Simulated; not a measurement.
From input file to script: C3H5O, SMILES [CH2]C1CO1.

```yaml
crystal:
  periodic: [false, false, false]
  atoms:
    - { symbol: C, position_ang: [-0.0197, 1.234, -0.4255] }
    - { symbol: C, position_ang: [0.4233, 0.1276, 0.3008] }
    - { symbol: C, position_ang: [-0.2997, -1.1932, 0.1068] }
    - { symbol: O, position_ang: [-0.2599, -0.4639, 1.3531] }
    - { symbol: H, position_ang: [-0.7296, 1.9791, 0.0287] }
    - { symbol: H, position_ang: [0.2313, 1.4582, -1.4664] }
    - { symbol: H, position_ang: [1.5325, 0.1158, 0.4247] }
    - { symbol: H, position_ang: [0.3777, -2.0745, 0.091] }
    - { symbol: H, position_ang: [-1.1674, -1.2294, -0.4302] }
basis:
  gaussian:
    orbitals: def2-SVP
magnetization:
  spin_polarized: true
  initial_magnetization: 1.0
correlation:
  method: ccsd
output:
  forces: true
```

Script `energy_c3h5o.py`:
```python
# -*- coding: utf-8 -*-
import json
import logging
import sys

import dft as az
from ase import Atoms
import numpy as np

logging.basicConfig(stream=sys.stdout, format="[%(levelname)s] %(message)s")
log = logging.getLogger("run")
log.setLevel(logging.INFO)

params = {
    "basis_set": "def2-SVP",
    "method": "CCSD",
}

atoms = Atoms(["C", "C", "C", "O", "H", "H", "H", "H", "H"], positions=[
    [-0.0197, 1.234, -0.4255],
    [0.4233, 0.1276, 0.3008],
    [-0.2997, -1.1932, 0.1068],
    [-0.2599, -0.4639, 1.3531],
    [-0.7296, 1.9791, 0.0287],
    [0.2313, 1.4582, -1.4664],
    [1.5325, 0.1158, 0.4247],
    [0.3777, -2.0745, 0.091],
    [-1.1674, -1.2294, -0.4302],
])
geometry = az.Crystal.molecule_from_ase(atoms)

base = geometry.calculation()
base = base.basis(gaussian=params["basis_set"])
base = base.correlation(params["method"])
base = base.spin("collinear", total=1)
base = base.forces()
trace = []
result = base.session().plan().execute(on_event=trace.append)
report = result.report
for event in trace:
    if event["event"] == "mean_field_evaluation" and event["data"]["evaluation"] <= 25:
        log.info("pass {evaluation:3d}  E = {energy_ev:.6f} eV  gradient {gradient_ev:.1e}".format(**event["data"]))

log.info("reference energy %16.6f eV" % report["reference_energy_ev"])
log.info("total energy     %16.6f eV" % report["free_energy_ev"])
print("occupied orbitals outside the frozen core (up, down):", report["n_occupied"], " frozen:", report["n_frozen"], " virtual:", report["n_virtual"])

print("correlation energy", round(report["free_energy_ev"] - report["reference_energy_ev"], 5), "eV")
cluster = report["correlation"].get("coupled_cluster")
if cluster:
    print("cycles", cluster["cycles"], " T1 diagnostic", round(cluster["t1_diagnostic"], 4), " largest double", round(cluster["largest_double"], 4))

symbols = [site.symbol for site in geometry.cartesian_sites]
forces = np.array(report["forces_ev_ang"])
print("largest force", round(float(np.linalg.norm(forces, axis=1).max()), 4), "eV/A, rms", round(float(np.sqrt((forces ** 2).mean())), 4))

charges = report["charge_distribution"]
dipole = np.array(charges["dipole_moment_e_ang"]) * 4.803205
log.info("dipole (D): {:.3f} {:.3f} {:.3f}, length {:.3f}".format(*dipole, np.linalg.norm(dipole)))
log.info("atom  Mulliken   Lowdin")
for symbol, m, l in zip(symbols, charges["mulliken_charges_e"], charges["lowdin_charges_e"]):
    log.info(f"{symbol:4s} {m:9.3f} {l:8.3f}")
with open("c3h5o.json", "w") as handle:
    json.dump({k: report[k] for k in ("free_energy_ev", "reference_energy_ev", "n_occupied", "n_virtual")}, handle, indent=1)
```

```console
$ python energy_c3h5o.py
[INFO] pass   1  E = -5197.921383 eV  gradient 1.9e+01
[INFO] pass   2  E = -5197.927562 eV  gradient 1.9e+01
[INFO] pass   3  E = -5199.953228 eV  gradient 8.9e+00
[INFO] pass   4  E = -5200.302451 eV  gradient 3.4e+00
[INFO] pass   5  E = -5200.386621 eV  gradient 9.7e-01
[INFO] pass   6  E = -5200.398425 eV  gradient 4.8e-01
[INFO] pass   7  E = -5200.402474 eV  gradient 1.8e-01
[INFO] pass   8  E = -5200.402215 eV  gradient 1.8e-01
[INFO] pass   9  E = -5200.402934 eV  gradient 6.8e-04
[INFO] pass  10  E = -5200.402935 eV  gradient 6.9e-04
[INFO] pass  11  E = -5200.402935 eV  gradient 2.6e-06
[INFO] pass  12  E = -5200.402935 eV  gradient 2.6e-06
[INFO] pass  13  E = -5197.921506 eV  gradient 1.9e+01
[INFO] pass  14  E = -5199.946898 eV  gradient 8.9e+00
[INFO] pass  15  E = -5200.296005 eV  gradient 3.4e+00
[INFO] pass  16  E = -5200.380146 eV  gradient 9.7e-01
[INFO] pass  17  E = -5200.391896 eV  gradient 4.8e-01
[INFO] pass  18  E = -5200.395938 eV  gradient 1.8e-01
[INFO] pass  19  E = -5200.402207 eV  gradient 1.8e-01
[INFO] pass  20  E = -5200.396648 eV  gradient 4.3e-02
[INFO] pass  21  E = -5200.402935 eV  gradient 2.6e-06
[INFO] reference energy     -5200.402935 eV
[INFO] total energy         -5217.014323 eV
occupied orbitals outside the frozen core (up, down): [12, 11]  frozen: 4  virtual: [65, 66]
correlation energy -16.61139 eV
cycles 13  T1 diagnostic 0.0121  largest double 0.0176
largest force 5.4771 eV/A, rms 1.7311
[INFO] dipole (D): 0.424 -0.129 -1.923, length 1.974
[INFO] atom  Mulliken   Lowdin
[INFO] C       -0.116    0.018
[INFO] C        0.070   -0.109
[INFO] C        0.159    0.084
[INFO] O       -0.376    0.018
[INFO] H        0.067    0.013
[INFO] H        0.063    0.004
[INFO] H        0.050    0.007
[INFO] H        0.051   -0.001
[INFO] H        0.033   -0.034
```

What to keep in mind:
- Total energies depend on the basis set; only differences at equal settings carry meaning.
- The geometry is a force-field or estimated start, not a minimum of this method, and the basis set is short of its limit.
- The Löwdin charges here are taken after orthogonalising the functions within each atom; they differ from plain Löwdin charges, and their signs can be unphysical.
- Inner cores stay frozen, so this is valence correlation.
- Early passes use coarser integrals and grids, so their energies can't be compared with the last.
- It ran for 50 s on 1 thread of Arm Neoverse V1 (shared host), peak memory 0.74 GiB.

(Lines on the test bed's own set-up are left out of the output.)
